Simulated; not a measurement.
## Molecular dynamics of ClH4N

Input file:

```yaml
crystal:
  periodic: [false, false, false]
  atoms:
    - { symbol: "N", position_ang: [-0.004366, -0.010543, -0.619391] }
    - { symbol: H, position_ang: [-0.130713, 0.920734, -1.019239] }
    - { symbol: H, position_ang: [0.869697, -0.38526, -0.991926] }
    - { symbol: H, position_ang: [-0.761571, -0.598103, -0.972413] }
    - { symbol: Cl, position_ang: [0.017649, 0.046754, 2.472656] }
    - { symbol: H, position_ang: [0.009304, 0.026418, 1.130413] }
magnetization:
  spin_polarized: true
basis:
  gaussian: { orbitals: def2-SVP }
hamiltonian:
  xc: b3lyp
  dispersion: d4
md:
  timestep: 0.5
  n_steps: 150
  ensemble: nve
  temperature: 300.0
  initial_velocities: maxwell_boltzmann
  seed: 692071
```

Launched with:

```bash
$ dft run input.yaml --threads 1 --pin off --max-ram 2048MiB --backend cpu --events-out ev --progress --plain --runs-dir out
```

It starts from a relaxed structure.

Output, in part (one step line in 6, the closing report, with atoms numbered from 0):

```
md step     0: t =     0.00 fs  T =   300.0 K  F+E_penalty+E_count = -14073.76839971 eV  E_kin = 0.155112 eV  conserved = -14073.61328771 eV  (24 SCF iters)
md step     6: t =     3.00 fs  T =   193.7 K  F+E_penalty+E_count = -14073.71254587 eV  E_kin = 0.100127 eV  conserved = -14073.61241891 eV  (23 SCF iters)
md step    12: t =     6.00 fs  T =   153.5 K  F+E_penalty+E_count = -14073.69177393 eV  E_kin = 0.079356 eV  conserved = -14073.61241802 eV  (23 SCF iters)
md step    18: t =     9.00 fs  T =   223.7 K  F+E_penalty+E_count = -14073.72872086 eV  E_kin = 0.115681 eV  conserved = -14073.61304005 eV  (23 SCF iters)
md step    24: t =    12.00 fs  T =   164.8 K  F+E_penalty+E_count = -14073.69747075 eV  E_kin = 0.085208 eV  conserved = -14073.61226324 eV  (23 SCF iters)
md step    30: t =    15.00 fs  T =   157.0 K  F+E_penalty+E_count = -14073.69388502 eV  E_kin = 0.081194 eV  conserved = -14073.61269092 eV  (23 SCF iters)
md step    36: t =    18.00 fs  T =   181.5 K  F+E_penalty+E_count = -14073.70657993 eV  E_kin = 0.093828 eV  conserved = -14073.61275150 eV  (23 SCF iters)
md step    42: t =    21.00 fs  T =   158.4 K  F+E_penalty+E_count = -14073.69424877 eV  E_kin = 0.081913 eV  conserved = -14073.61233601 eV  (23 SCF iters)
md step    48: t =    24.00 fs  T =   134.3 K  F+E_penalty+E_count = -14073.68231089 eV  E_kin = 0.069443 eV  conserved = -14073.61286769 eV  (23 SCF iters)
md step    54: t =    27.00 fs  T =   102.2 K  F+E_penalty+E_count = -14073.66534032 eV  E_kin = 0.052852 eV  conserved = -14073.61248802 eV  (23 SCF iters)
md step    60: t =    30.00 fs  T =   140.2 K  F+E_penalty+E_count = -14073.68504197 eV  E_kin = 0.072491 eV  conserved = -14073.61255089 eV  (22 SCF iters)
md step    66: t =    33.00 fs  T =   130.3 K  F+E_penalty+E_count = -14073.68038050 eV  E_kin = 0.067392 eV  conserved = -14073.61298894 eV  (23 SCF iters)
md step    72: t =    36.00 fs  T =    31.6 K  F+E_penalty+E_count = -14073.62861589 eV  E_kin = 0.016346 eV  conserved = -14073.61226988 eV  (22 SCF iters)
md step    78: t =    39.00 fs  T =   104.5 K  F+E_penalty+E_count = -14073.66683252 eV  E_kin = 0.054038 eV  conserved = -14073.61279469 eV  (24 SCF iters)
md step    84: t =    42.00 fs  T =   125.5 K  F+E_penalty+E_count = -14073.67780712 eV  E_kin = 0.064869 eV  conserved = -14073.61293770 eV  (22 SCF iters)
md step    90: t =    45.00 fs  T =    54.8 K  F+E_penalty+E_count = -14073.64064175 eV  E_kin = 0.028345 eV  conserved = -14073.61229702 eV  (23 SCF iters)
md step    96: t =    48.00 fs  T =   125.9 K  F+E_penalty+E_count = -14073.67799905 eV  E_kin = 0.065086 eV  conserved = -14073.61291332 eV  (24 SCF iters)
md step   102: t =    51.00 fs  T =   133.1 K  F+E_penalty+E_count = -14073.68158891 eV  E_kin = 0.068810 eV  conserved = -14073.61277904 eV  (23 SCF iters)
md step   108: t =    54.00 fs  T =    62.9 K  F+E_penalty+E_count = -14073.64496035 eV  E_kin = 0.032515 eV  conserved = -14073.61244565 eV  (23 SCF iters)
md step   114: t =    57.00 fs  T =    84.9 K  F+E_penalty+E_count = -14073.65672039 eV  E_kin = 0.043920 eV  conserved = -14073.61280078 eV  (23 SCF iters)
md step   120: t =    60.00 fs  T =   130.2 K  F+E_penalty+E_count = -14073.67992866 eV  E_kin = 0.067296 eV  conserved = -14073.61263301 eV  (22 SCF iters)
md step   126: t =    63.00 fs  T =   128.1 K  F+E_penalty+E_count = -14073.67893832 eV  E_kin = 0.066255 eV  conserved = -14073.61268339 eV  (25 SCF iters)
md step   132: t =    66.00 fs  T =   106.3 K  F+E_penalty+E_count = -14073.66761329 eV  E_kin = 0.054949 eV  conserved = -14073.61266469 eV  (23 SCF iters)
md step   138: t =    69.00 fs  T =   138.8 K  F+E_penalty+E_count = -14073.68428241 eV  E_kin = 0.071754 eV  conserved = -14073.61252837 eV  (23 SCF iters)
md step   144: t =    72.00 fs  T =   192.4 K  F+E_penalty+E_count = -14073.71240008 eV  E_kin = 0.099486 eV  conserved = -14073.61291450 eV  (23 SCF iters)
md step   150: t =    75.00 fs  T =   139.1 K  F+E_penalty+E_count = -14073.68439967 eV  E_kin = 0.071910 eV  conserved = -14073.61248959 eV  (25 SCF iters)
Total energy: -14073.68460554 eV, -517.1983697676 hartree
Atom 0 at     0.001085    -0.014070    -0.731103 Å, force    -0.427658     0.646981    -0.830527 eV/Å
Atom 1 at    -0.187399     0.908784    -1.194435 Å, force     0.629256    -0.688476     0.593993 eV/Å
Atom 2 at     0.883982    -0.391209    -1.134107 Å, force    -0.762748     0.283995     0.192490 eV/Å
Atom 3 at    -0.788542    -0.560977    -1.114195 Å, force     0.541008    -0.244083     0.298921 eV/Å
Atom 4 at     0.018177     0.047431     2.528149 Å, force    -0.026189    -0.005272    -0.413185 eV/Å
Atom 5 at    -0.015647     0.032382     1.190295 Å, force     0.046330     0.006855     0.158308 eV/Å
Dipole moment:    -0.024350    -0.019255    -0.998844 e Å
```

All steps were run. The conserved energy stayed within 0.18 meV per atom of its start (net change 0.13 meV per atom), so the integration is sound. A run of 0.075 ps of so small a system gives no equilibrium averages.

The same pairs are bonded in the first frame and the last. Pairs count as bonded within 1.25 times the sum of covalent radii (0.12 Å more for H–H).

Last frame:

```xyz
6
Properties=species:S:1:pos:R:3
N 0.001 -0.014 -0.731
H -0.187 0.909 -1.194
H 0.884 -0.391 -1.134
H -0.788 -0.561 -1.114
Cl 0.018 0.047 2.528
H -0.016 0.032 1.190
```

Time of the run: 2.7 min on 1 thread of Intel(R) Xeon(R) Platinum 8488C (Sapphire Rapids) (shared host), peak memory 0.14 GiB.
